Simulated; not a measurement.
`CC(C)(C)N` + H₂ → `CC(C)N` + CH₄ at 600 K and 1 bar (hydrogenolysis of a C–C bond).

Calculated with an electronic-structure code (gas phase, PBE0-D4/def2-TZVP geometries, no zero-point term in ΔE). CCSD(T)/CBS is the MP2 limit (def2-TZVPP, def2-QZVPP) plus CCSD(T) − MP2 in def2-TZVPP, frozen cores. This one scheme is used for every species. One conformer a species, not always the lowest.

```json
{"species": "`CC(C)(C)N`", "CCSD(T)/CBS energy (Eh)": "-213.54812", "H − E (kJ/mol)": "458.7", "S (J/(mol·K))": "432.2"}
{"species": "H₂", "CCSD(T)/CBS energy (Eh)": "-1.17544", "H − E (kJ/mol)": "43.9", "S (J/(mol·K))": "150.8"}
{"species": "`CC(C)N`", "CCSD(T)/CBS energy (Eh)": "-174.28253", "H − E (kJ/mol)": "372.6", "S (J/(mol·K))": "384.6"}
{"species": "CH₄", "CCSD(T)/CBS energy (Eh)": "-40.46206", "H − E (kJ/mol)": "140.4", "S (J/(mol·K))": "215.7"}
```

H − E and S are ideal-gas, rigid-rotor, harmonic terms from PBE0-D4/def2-TZVP, for one conformer and one mirror image of each species. For small species the MP2-based limit differs from directly extrapolated CCSD(T) by up to some mEh (0.8 for H₂); such offsets cancel only in part. 1 Eh = 2625.50 kJ/mol, R = 8.31446 J/(mol·K).

Q: By hand: ΔE, ΔH, ΔS and ΔG.

A: ΔE = (-174.28253) + (-40.46206) − (-213.54812) − (-1.17544) = -0.02103 Eh = -55.2 kJ/mol. Δ(H − E) = 372.6 + 140.4 − 458.7 − 43.9 = 10.4, so ΔH = -44.8 kJ/mol. ΔS = 384.6 + 215.7 − 432.2 − 150.8 = 17.3 J/(mol·K). ΔG = -44.8 − 600 × (17.3)/1000 = -55.2 kJ/mol.

Q: By hand: the equilibrium constant, and the temperature at which ΔG would vanish if ΔH and ΔS stayed fixed.

A: log₁₀ K = −ΔG/(RT ln 10) = 4.8. ΔH and −TΔS have one sign here, so there is no such temperature.

ΔH outweighs TΔS. A doubt of 5 kJ/mol in ΔE shifts log₁₀ K by 0.4 here. Other conformers and mirror images would add mixing entropy, several J/(mol·K) or more a flexible species. These are equilibria of isolated gas molecules and say nothing of rates. Largest T1 diagnostic: 0.009 (customary marks: 0.02 for closed shells, 0.045 for open ones).

Wall-clock times of runs on species here (2 to 16 atoms): PBE0-D4/def2-TZVPP single point (4 runs), 0.05 to 6.5 s each on 2 to 4 threads; CCSD(T)/def2-QZVPP single point (2 runs), 0.15 to 4.8 s each on 2 threads; PBE0-D4/def2-TZVP relaxation (4 runs), 0.15 to 34 s each on 2 to 4 threads; MP2/def2-QZVPP single point (2 runs), 19 to 42 s each on 4 threads; CCSD(T)/def2-TZVPP single point (4 runs), 0.1 s to 10 min each on 2 to 4 threads; PBE0-D4/def2-TZVP vibrational analysis (4 runs), 0.15 s to 5.1 min each on 2 to 4 threads. The processor was Arm Neoverse V2 (where recorded). Some hosts were shared, and the program was a development build.
